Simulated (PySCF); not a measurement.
CCl4. Atoms are numbered in the order given.

```xyz
5

Cl     1.0311     1.0311    -1.0311
C      0.0000     0.0000     0.0000
Cl    -1.0311     1.0311     1.0311
Cl    -1.0311    -1.0311    -1.0311
Cl     1.0311    -1.0311     1.0311
```

The structure is a stationary point at B3LYP-D3(BJ)/def2-SVP.

Level of theory: PBE/def2-TZVP in PySCF.

ESP charges are fitted to the potential on shells at 1.4 to 2.0 van der Waals radii. Atomic charges (e):

```
atom    IAO  Mulliken  ESP fit  meta-Löwdin  Löwdin
----  -----  --------  -------  -----------  ------
Cl1    0.00     -0.02        …        -0.01    0.35
C2    -0.02      0.09        …         0.05   -1.38
Cl3    0.00     -0.02        …        -0.01    0.35
Cl4    0.00     -0.02        …        -0.01    0.35
Cl5    0.00     -0.02        …        -0.01    0.35
```

### Question
What belongs in the gaps? (Estimate from the structure and the level; the computed values follow.)

### Answer

- Cl1, ESP fit: 0.09
- C2, ESP fit: -0.36
- Cl3, ESP fit: 0.09
- Cl4, ESP fit: 0.09
- Cl5, ESP fit: 0.09

### Question
Give the Mayer and Wiberg (Löwdin basis) orders of the bonds. (The exact figures need the calculation; the answer reports its results.)

### Answer

```tsv
bond	Mayer	Wiberg
Cl1–C2	1.15	1.70
C2–Cl3	1.15	1.70
C2–Cl4	1.15	1.70
C2–Cl5	1.15	1.70
```
